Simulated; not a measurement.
Born–Oppenheimer molecular dynamics of AlH₄NO (7 atoms, charge 0, multiplicity 1). It starts at the highest image of a converged band. Of that band: The end points aren't both relaxed to the band's threshold, so energies measured from them aren't barriers between minima. The profile has 2 maxima (images 1, 3) with wells between them (image 2): this band takes more than one step, which may be the mechanism or a detour left from its start path. Neighbouring images differ by up to 2.6 eV, so the band resolves the path poorly. A vibrational analysis at the climbing image gives 2 clearly imaginary modes (1195i, 77i cm⁻¹): a point of higher order, so a lower path passes nearby.

Level of theory: RKS PBE-D4/def2-SVP.

```yaml
ensemble: NVE (velocity Verlet)
time_step: 0.5 fs
steps_asked: 200
starting_velocities_drawn_for: 100 K
seed: 9168
```

First frame:

```xyz
7
Properties=species:S:1:pos:R:3
Al 0.135 -0.582 -0.352
O 0.745 0.547 1.056
H 0.605 0.202 1.965
H 1.597 -0.422 0.502
N -1.521 -0.135 -0.872
H -2.058 -0.551 -1.637
H -2.033 0.660 -0.474
```

(1) How far do the bonds stretch over the last three quarters of this one trajectory? (Pairs bonded in most of those frames.)

Results:

(1) 
```tsv
bond	mean (Å)	spread (Å)	shortest	longest
Al1–O2	1.727	0.053	1.63	1.81
Al1–H4	1.779	0.194	1.44	2.09
Al1–N5	1.799	0.040	1.74	1.86
O2–H3	0.977	0.014	0.95	1.01
N5–H6	1.029	0.014	1.00	1.06
N5–H7	1.033	0.015	1.01	1.07
```

Mean temperature of the second half: 2058 K. The conserved energy stayed within 0.41 meV per atom of its start (net change 0.021 meV per atom), so the integration is sound. The system heated up, since it started high on the potential surface and ran downhill. A run of 0.1 ps of so small a system gives no equilibrium averages. The orbitals stay closed-shell, which can raise the energy where a bond breaks towards radicals; this wasn't checked here.

Run time: 5.7 min on 1 thread of Intel(R) Xeon(R) Platinum 8259CL CPU @ 2.50GHz (Skylake/Cascade Lake), with other jobs on the host, peak memory 0.14 GiB.
